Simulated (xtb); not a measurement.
C3H6Cl, charge +2, doublet, at a GFN2-xTB geometry of the parent state (a state made from the parent by changing its charge; the spin is typed, not shown lowest).

xtb was given this input:
```
$ xtb mol.xyz --gfn 1 --chrg 2 --uhf 1 --json

# file mol.xyz
10

C      1.01004519    -0.59141257     0.01804838
C      2.39623104    -0.09879675    -0.00017113
C      0.02437817     0.59306770    -0.01533662
H      0.81435877    -1.16953832     0.92361527
H      0.80953602    -1.21837179    -0.85418657
Cl    -1.66354710     0.01486371    -0.00038923
H      2.86745217     0.16131528    -0.92770128
H      2.89985337     0.14732831     0.91380985
H      0.15203642     1.22921107     0.85976434
H      0.15313749     1.18022195    -0.92392847
```

What does this run give for the total energy, partial charges in atom order?


| Quantity | Value |
|---|---|
| total energy | -12.4854 Eh |
| partial charges in atom order | C1 -0.05, C2 0.28, C3 0.07, H4 0.16, H5 0.16, Cl6 0.65, H7 0.19, H8 0.19, H9 0.18, H10 0.18 |
